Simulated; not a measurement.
Ideal-gas functions of C3H5F, SMILES `C=C(C)F` at 500 K and 1 bar, from a frequency run at PBE0-D4/def2-TZVP.

Molar mass 60.07 g/mol, point group Cs (symmetry number 1), electronic degeneracy 1, moments of inertia 49.293, 55.242, 101.402 u Å². Harmonic wavenumbers (cm⁻¹, unscaled): 205, 392, 476, 492, 752, 872, 873, 960, 1021, 1066, 1295, 1395, 1426, 1462, 1476, 1763, 3054, 3115, 3163, 3192, 3288.

Use S(trans) = R[1.5 ln M + 2.5 ln T − 1.1517]; rotational temperatures θ = 24.2544 K / I; S(rot) = R[ln(√π/σ · √(T³/θAθBθC)) + 1.5]; for each mode x = 1.438777 ν̃/T, S = R[x/(eˣ − 1) − ln(1 − e⁻ˣ)] and H = RT x/(eˣ − 1); 1 cm⁻¹ = 0.0119627 kJ/mol; R = 8.31446 J/(mol·K).

Q: By hand: the entropy, in J/(mol·K).

A: Translation 170.7. Rotation: θ = 0.492, 0.4391, 0.2392 K, giving 107.1. Vibration, mode by mode: 12.82, 7.74, 6.32, 6.09, 3.35, 2.55, 2.55, 2.09, 1.82, 1.64, 0.97, 0.77, 0.71, 0.65, 0.63, 0.32, 0.01, 0.01, 0.01, 0.01, 0.01, in all 51.1. Electronic 0.0. Sum 328.9 J/(mol·K).

Q: By hand: H − E and G − E in kJ/mol, counted from the electronic energy.

A: Zero-point energy ½ × 31738 × 0.0119627 = 189.8; thermal vibration 15.9; translation, rotation and pV give 4 RT = 16.6. H − E = 222.3 kJ/mol, and G − E = 222.3 − 500 × 328.9/1000 = 57.9 kJ/mol.

Vibration gives 16 % of the entropy.

Wall-clock times of runs on this molecule (9 atoms): PBE0-D4/def2-TZVP relaxation, 11 s; PBE0-D4/def2-TZVP vibrational analysis, 53 s. They ran on 4 threads of Arm Neoverse V1. The hosts were shared, and the program was a development build.
